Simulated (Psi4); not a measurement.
# SiO2 (silicon dioxide molecule): wB97X/cc-pVTZ

Aim: the energy change on altering one bond length of SiO2 (silicon dioxide molecule) at wB97X/cc-pVTZ, from 2 runs. 

The results are computed with Psi4 1.11.

3 further runs of the same task are left out: 2 that didn't finish, 1 set aside as unsound or not needed.

## Step 1: Starting point

SiO2: 3 atoms, total charge 0, spin state singlet. As SMILES, `O=[Si]=O`. The coordinates come from a PBE0-D4/def2-TZVP relaxation.

Bond lengths: O1–Si2 1.506 Å, Si2–O3 1.506 Å. Angles: O1–Si2–O3 180.0°.

## Step 2: A single-point energy at wB97X/cc-pVTZ

job.inp

```
memory 2200 mb

molecule molecule1 {
  O      0.697730     1.229600     0.518760
  Si    -0.000010     0.000000     0.000000
  O     -0.697730    -1.229610    -0.518760
  units angstrom
  symmetry c1
}

set basis cc-pVTZ
set reference rks
set puream true
set e_convergence 1e-09
set d_convergence 1e-08
set scf_type pk
set dft_radial_points 99
set dft_spherical_points 590

e_tot, wfn = energy("wb97x", return_wfn=True)
print_variables()
```

Run with:

```
psi4 job.inp job.out -n 1
```

job.out:

```text
[...]
  Running in c1 symmetry.
[...]
  Nuclear repulsion =   89.956438948079580
[...]
  Multiplicity = 1
[...]
  Nalpha       = 15
  Nbeta        = 15
[...]
    Number of basis functions: 94
[...]
   @RKS iter   1:  -439.60350934624148   -5.84070e-01   1.05007e-02 ADIIS/DIIS
[...]
   @RKS iter  11:  -439.96215835270459   -9.60654e-12   2.89815e-09 DIIS
[...]
    Orbital Energies [Eh]
    ---------------------
    Doubly Occupied:
       1A    -66.219039     2A    -19.220874     3A    -19.220863
       4A     -5.468328     5A     -3.827198     6A     -3.827198
       7A     -3.817379     8A     -1.120944     9A     -1.094517
      10A     -0.579754    11A     -0.500840    12A     -0.497375
      13A     -0.497375    14A     -0.451473    15A     -0.451473
[...]
  @RKS Final Energy:  -439.96215835270459
   => Energetics <=
    Nuclear Repulsion Energy =             89.9564389480795796
    One-Electron Energy =                -787.1518672678743087
    Two-Electron Energy =                 285.4469274817711835
    DFT Exchange-Correlation Energy =     -28.2136575146810848
    Empirical Dispersion Energy =           0.0000000000000000
    VV10 Nonlocal Energy =                  0.0000000000000000
    Total Energy =                       -439.9621583527045914
[...]
 Multipole Moments:
 ------------------------------------------------------------------------------------
     Multipole            Electronic (a.u.)      Nuclear  (a.u.)        Total (a.u.)
 ------------------------------------------------------------------------------------
 L = 1.  Multiply by 2.5417464519 to convert [e a0] to [Debye]
 Dipole X            :         -0.0000246           -0.0000001           -0.0000246
 Dipole Y            :         -0.0000004           -0.0000000           -0.0000004
 Dipole Z            :         -0.0000013           -0.0000000           -0.0000013
 Magnitude           :                                                    0.0000247
[...]
```

It took 32 s on 1 thread of Intel Xeon at 2.50GHz (Skylake/Cascade Lake), shared host; peak memory 1 GiB.

## Step 3: The distorted shape, same level

input.json

```json
{
  "schema_name": "qcschema_input",
  "schema_version": 1,
  "molecule": {
    "schema_name": "qcschema_molecule",
    "schema_version": 2,
    "symbols": ["O", "Si", "O"],
    "geometry": [1.71405529, 3.02064595, 1.27438972, -1.89e-05, 0.0, 0.0, -1.31851861, -2.32362614, -0.98031432],
    "molecular_charge": 0,
    "molecular_multiplicity": 1,
    "fix_symmetry": "c1",
    "fix_com": true,
    "fix_orientation": true
  },
  "driver": "energy",
  "model": {
    "method": "wb97x",
    "basis": "cc-pVTZ"
  },
  "keywords": {
    "puream": true,
    "e_convergence": 1e-09,
    "d_convergence": 1e-08,
    "scf_type": "pk",
    "dft_radial_points": 99,
    "dft_spherical_points": 590
  }
}
```

Run with:

```
psi4 --qcschema input.json -n 1 --memory 2200MB
```

stdout:

```text
[...]
  Running in c1 symmetry.
[...]
  Nuclear repulsion =   79.408136930607810
[...]
  Multiplicity = 1
[...]
  Nalpha       = 15
  Nbeta        = 15
[...]
    Number of basis functions: 94
[...]
   @RKS iter   1:  -439.40916413460604   -7.59438e-01   1.09367e-02 DIIS/ADIIS
[...]
   @RKS iter  13:  -439.86121932176053   -1.98952e-12   3.18244e-09 DIIS
[...]
    Orbital Energies [Eh]
    ---------------------
    Doubly Occupied:
       1A    -66.270352     2A    -19.240625     3A    -19.239276
       4A     -5.507633     5A     -3.867136     6A     -3.867136
       7A     -3.856480     8A     -1.125329     9A     -1.025605
      10A     -0.595782    11A     -0.495197    12A     -0.495197
      13A     -0.483099    14A     -0.414017    15A     -0.414017
[...]
  @RKS Final Energy:  -439.86121932176053
   => Energetics <=
    Nuclear Repulsion Energy =             79.4081369306078102
    One-Electron Energy =                -765.7441619494861698
    Two-Electron Energy =                 274.5312372732064432
    DFT Exchange-Correlation Energy =     -28.0564315760886203
    Empirical Dispersion Energy =           0.0000000000000000
    VV10 Nonlocal Energy =                  0.0000000000000000
    Total Energy =                       -439.8612193217605295
[...]
 Multipole Moments:
 ------------------------------------------------------------------------------------
     Multipole            Electronic (a.u.)      Nuclear  (a.u.)        Total (a.u.)
 ------------------------------------------------------------------------------------
 L = 1.  Multiply by 2.5417464519 to convert [e a0] to [Debye]
 Dipole X            :         -3.3259069            3.1640288           -0.1618781
 Dipole Y            :         -5.8613880            5.5761585           -0.2852296
 Dipole Z            :         -2.4729433            2.3526032           -0.1203401
 Magnitude           :                                                    0.3493453
[...]
```

The result, in JSON:

```text
{
 "driver": "energy",
 "model": {
  "method": "wb97x",
  "basis": "cc-pVTZ"
 },
 "success": true,
 "return_result": -439.86121932176053,
 "properties": {
  "calcinfo_nbasis": 94,
  "calcinfo_nmo": 94,
  "calcinfo_nalpha": 15,
  "calcinfo_nbeta": 15,
  "calcinfo_natom": 3,
  "nuclear_repulsion_energy": 79.40813693060781,
  "return_energy": -439.86121932176053,
  "scf_one_electron_energy": -765.7441619494862,
  "scf_two_electron_energy": 274.53123727320644,
  "scf_xc_energy": -28.05643157608862,
  "scf_dipole_moment": [-0.16187807364205398, -0.28522956404755817, -0.12034007375565992],
  "scf_total_energy": -439.86121932176053,
  "scf_iterations": 13
 }
}
```

Run time: 37 s. Hardware: 1 thread of Intel Xeon at 2.50GHz (Skylake/Cascade Lake), shared host; peak memory 1 GiB.

## Step 4: Results

Level: wB97X/cc-pVTZ.

| quantity | value |
| --- | --- |
| first shape: total energy | -439.96216 Eh |
| first shape: dipole moment | 0.00 D |
| first shape: HOMO energy | -12.29 eV |
| first shape: LUMO energy | -1.06 eV |
| first shape: HOMO–LUMO gap | 11.22 eV |
| distorted shape: total energy | -439.86122 Eh |
| distorted shape: dipole moment | 0.89 D |
| distorted shape: HOMO energy | -11.27 eV |
| distorted shape: LUMO energy | -2.23 eV |
| distorted shape: HOMO–LUMO gap | 9.04 eV |
| energy change with the O1–Si2 bond stretched from 1.506 to 1.958 Å | 2.747 eV |

What this shows: With the O1–Si2 bond stretched from 1.506 to 1.958 Å the energy rises by 2.75 eV (265 kJ/mol). The first shape isn't relaxed at this level, so the change isn't measured from a minimum.
